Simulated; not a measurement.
A nudged elastic band was laid between two geometries of AlH₅S (7 atoms, charge 0, multiplicity 1).

These are results of RKS PBE0-D4/cc-pVDZ, not measurements.

```json
{"movable images": "5", "climbing image": "yes", "spring": "5.0 eV/Å²", "optimiser": "quadratic models (default)", "start path": "through a guess of the saddle point", "force threshold": "0.03 eV/Å", "iteration limit": "60", "end points": "relaxed"}
```

First end point:

```xyz
7
Properties=species:S:1:pos:R:3
Al -0.049 0.073 -0.010
H -0.583 0.534 1.432
H 1.511 0.243 -0.341
H -1.101 -0.050 -1.214
S 0.085 -2.462 0.471
H -1.118 -2.597 1.083
H 0.754 -2.384 1.649
```

Last end point:

```xyz
7
Properties=species:S:1:pos:R:3
Al 0.108 -0.695 -0.270
H 0.060 0.340 1.930
H 1.502 0.038 -0.466
H -1.312 -0.024 -0.506
S 0.200 -2.868 0.145
H -1.147 -3.023 0.147
H 0.088 -0.411 2.089
```

Problem. Which bonds break or form, and what moves?

Solution. Bonds broken: Al1–H2, S5–H7. Bonds formed: H2–H7. AlH5S becomes AlH3S + H2.

Problem. Give the energies along the band, and the barrier.

Solution. The forces met the threshold. The highest image is number 3 of 0 to 6, 0.47 eV above the first end and 0.93 eV above the last; the last end lies 0.45 eV below the first. A vibrational analysis at the climbing image gives one clearly imaginary mode, 942i cm⁻¹: a first-order saddle point. The orbitals stay closed-shell, which can raise the energy where a bond breaks towards radicals; this wasn't checked here.

```tsv
image	path coordinate (Å)	energy (eV)	Al1–H2 (Å)	S5–H7 (Å)	H2–H7 (Å)
0	0.00	0.00	1.61	1.36	3.22
1	0.71	0.02	1.61	1.36	2.89
2	1.43	0.16	1.62	1.36	2.04
3	2.14	0.47	1.72	1.60	1.17
4	2.70	-0.11	2.01	2.17	0.81
5	3.25	-0.41	2.29	2.71	0.77
6	3.81	-0.45	2.43	3.13	0.77
```

Problem. What is the geometry of the highest image?

Solution. 
```xyz
7
Properties=species:S:1:pos:R:3
Al 0.098 -0.233 -0.079
H -0.120 -0.062 1.616
H 1.565 0.227 -0.474
H -1.272 -0.026 -0.855
S 0.266 -2.561 0.693
H -1.073 -2.767 0.635
H 0.035 -1.220 1.533
```

Problem. What are the harmonic wavenumbers there?

Solution. 942i, 297, 343, 434, 596, 683, 715, 746, 1031, 1229, 1371, 1678, 1912, 1935, 2706 cm⁻¹.

Run time: 2.1 min on 1 thread of Arm Neoverse V1, with other jobs on the host, peak memory 0.12 GiB.
